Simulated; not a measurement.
Consider the hydrogenolysis of a C–S bond: `FC1(S)C=N1` + H₂ → `FC1C=N1` + H₂S.

Isolated molecules relaxed with PBE0-D4/def2-TZVP; ΔE leaves out vibrations. CCSD(T)/CBS is the MP2 limit (def2-TZVPP, def2-QZVPP) plus CCSD(T) − MP2 in def2-TZVPP, frozen cores. This one scheme is used for every species. Functionals use def2-TZVPP. B3LYP here is the variant with VWN-RPA as its local correlation; programs differ in this. HSE06 is defined as in plane-wave codes. One conformer a species, not always the lowest.

```csv
level,ΔE (kcal/mol),difference from CCSD(T)/CBS
LDA (SPW92),-13.9,2.6
BLYP-D4,-14.4,2.1
r2SCAN-D4,-15.1,1.4
B97M-V,-17.0,-0.5
PBE0-D4,-16.1,0.4
B3LYP-D4,-16.2,0.3
r2SCANh-D4,-15.7,0.8
r2SCAN0-D4,-16.5,0.0
HSE06-D4,-16.1,0.4
BHLYP-D4,-18.3,-1.8
CAM-B3LYP-D4,-17.3,-0.8
ωB97X-V,-16.3,0.2
ωB97M-V,-16.2,0.3
B2PLYP,-17.5,-1.0
PBE-QIDH,-17.1,-0.6
PBE,-15.6,0.9
revPBE,-16.3,0.2
r2SCAN,-15.4,1.1
PBE0,-17.3,-0.8
B3LYP,-18.5,-2.0
r2SCANh,-16.0,0.5
r2SCAN0,-16.9,-0.4
HSE06,-17.2,-0.7
BHLYP,-20.2,-3.7
CAM-B3LYP,-18.6,-2.1
LC-ωPBE,-17.6,-1.1
RPA@PBE/def2-TZVPP,-17.3,-0.8
MP2/def2-SVP,-16.1,0.4
CCSD/def2-SVP,-19.1,-2.6
CCSD(T)/def2-SVP,-17.7,-1.2
HF/def2-TZVPP,-23.4,-6.9
MP2/def2-TZVPP,-15.5,1.0
SCS-MP2/def2-TZVPP,-16.8,-0.3
CCSD/def2-TZVPP,-19.0,-2.5
CCSD(T)/def2-TZVPP,-17.3,-0.8
HF/def2-QZVPP,-23.5,-7.0
MP2/def2-QZVPP,-15.1,1.4
SCS-MP2/def2-QZVPP,-16.5,0.0
HF/CBS(def2),-23.5,-7.0
MP2/CBS(def2),-14.7,1.8
CCSD(T)/CBS,-16.5,0
```

Question: What do rigid-rotor, harmonic-oscillator terms from PBE0-D4/def2-TZVP frequencies (298.15 K, 1 bar) make of the CCSD(T)/CBS value? (Estimate.)

Answer: the program gave: ΔZPE = +4.0 kcal/mol, ΔH = -13.2 kcal/mol, ΔS = 35 J/(mol·K), ΔG = -15.7 kcal/mol.

Largest T1 diagnostic among the species: 0.012.

In def2-TZVPP, CCSD(T) changes the Hartree–Fock value by +6.1 kcal/mol (the triples alone add +1.7 kcal/mol) and MP2 changes it by +7.9 kcal/mol. Leaving LDA and LC-ωPBE aside and taking each functional with its dispersion term where it has one, the values, not all of them listed here, spread over 5.7 kcal/mol, from BHLYP-D4 to revPBE-D4. LDA lies +1.7 kcal/mol from PBE without D4. The D4 term adds +2.3 kcal/mol with B3LYP and +1.2 kcal/mol with PBE0; it sums over pairs of atoms, weighted by their polarisabilities, and B3LYP, whose exchange is more repulsive, gets the larger term.

CCSD(T)/CBS has its own doubt, a few kJ/mol and more with outer-core shells, so smaller differences from it don't rank the levels.

Wall times of runs on species here (2 to 7 atoms): revPBE-D4/def2-TZVPP single point (4 runs), 0.1 to 2.2 s each; PBE0-D4/def2-TZVPP single point (4 runs), 0.05 to 3.2 s each; r2SCAN0-D4/def2-TZVPP single point (4 runs), 0.15 to 5.5 s each; BHLYP-D4/def2-TZVPP single point (4 runs), 0.1 to 75 s each; CCSD(T)/def2-QZVPP single point (2 runs), 0.15 to 8 s each; PBE0-D4/def2-TZVP vibrational analysis (4 runs), 0.15 s to 1.9 min each. They ran on 2 threads of Arm Neoverse V1 (where recorded). Some hosts were shared with other jobs. The program was a development build.
